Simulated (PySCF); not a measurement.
Gas-phase reaction: 3 CH₃SiH₃ + C₄H₆ (cyclic) ⇌ 2 (CH₃)₃SiH + H₂CSiH₂

Computed with PySCF (xtb for GFN2) and rigid-rotor harmonic-oscillator thermochemistry at 1 bar. † marks an energy on the PBE0/def2-TZVP geometry and frequencies; other levels use their own. CCSD(T) freezes the core. 6-31G* has spherical d functions here. All species are closed-shell singlets. B3LYP is the form with VWN-RPA correlation. H₂CSiH₂: computed as isolated molecules; such fragments, hydroxides, amides, oligomers or adducts are transient or little studied in the gas. CCSD(T) isn't extrapolated to the basis-set limit. The harmonic model lacks anharmonicity and excited electronic states, which grow with temperature; levels with a mode under 35 cm⁻¹ are left out. Internal rotation in CH₃SiH₃, (CH₃)₃SiH is treated as a harmonic vibration of one conformer, which makes the entropy rough.

ΔH° and ΔS° at 298 K: B3LYP/6-31G* -146 kJ, -119 J/K; BLYP/def2-TZVP† -161 kJ, -120 J/K; CCSD(T)/def2-SVP† -141 kJ, -120 J/K; GFN2-xTB 80 kJ, -103 J/K.

Question: With the heat capacities included, give log10 K (1 bar) at 500, 600, 1600, 2000, 2500 K from B3LYP/6-31G*, BLYP/def2-TZVP†, CCSD(T)/def2-SVP†, GFN2-xTB.

Answer: 
```csv
T (K),B3LYP/6-31G*,BLYP/def2-TZVP†,CCSD(T)/def2-SVP†,GFN2-xTB
500,9.2,10.7,8.6,-13.6
600,6.8,8.0,6.3,-12.2
1600,-0.5,-0.1,-0.7,-7.3
2000,-1.4,-1.0,-1.5,-6.7
2500,-2.0,-1.7,-2.1,-6.2
```
